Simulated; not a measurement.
Input (BLYP/def2-TZVPD):

Input:
```yaml
crystal:
  periodic: [false, false, false]
  atoms:
    - {symbol: N, position_ang: [-0.00000000, -0.00000000, -0.67553048]}
    - {symbol: O, position_ang: [0.00000000, 0.00000000, 0.59108917]}
basis:
  gaussian:
    orbitals: def2-TZVPD
hamiltonian:
  xc: {name: BLYP}
total_charge: -1
magnetization: {spin_polarized: true, initial_magnetization: 2}
output: {forces: true}
```

Output:

```
WARN dft: RAYON_NUM_THREADS=1 ignored (pool sized by the plan → 1); use --threads N
Functional definition: BLYP
integrals: 0.01 GiB planned
363 factors; their error is unknown
mean field: 0.15 GiB planned
mean field evaluation 1: about -3531.0285 eV, gradient 3.5e1 eV
mean field evaluation 2: about -3509.7697 eV, gradient 9.0e1 eV
mean field evaluation 4: about -3535.5829 eV, gradient 9.1e0 eV
mean field evaluation 8: about -3535.9128 eV, gradient 1.5e-1 eV
mean field evaluation 16: about -3531.0660 eV, gradient 1.8e1 eV
mean field evaluation 32: about -3535.9128 eV, gradient 7.2e-6 eV
mean field -3535.91284696 eV, -129.9424003981 hartree, gradient 7.2e-6 eV, S^2 2.008415; 3 other end points of the search recorded, 0 dependent functions left out
the calculation of the forces begins
reference -3535.91308619 eV, -129.9424091895 hartree; 9, 7 occupied and 68, 70 virtual orbitals, 363 factors
Total energy: -3535.91308619 eV, -129.9424091895 hartree
Atom 0 at    -0.000000    -0.000000    -0.675530 Å, force    -0.000000     0.000000    -1.256500 eV/Å
Atom 1 at     0.000000     0.000000     0.591089 Å, force     0.000000    -0.000000     1.256500 eV/Å
Dipole moment:     0.000000     0.000000     0.180651 e Å
```
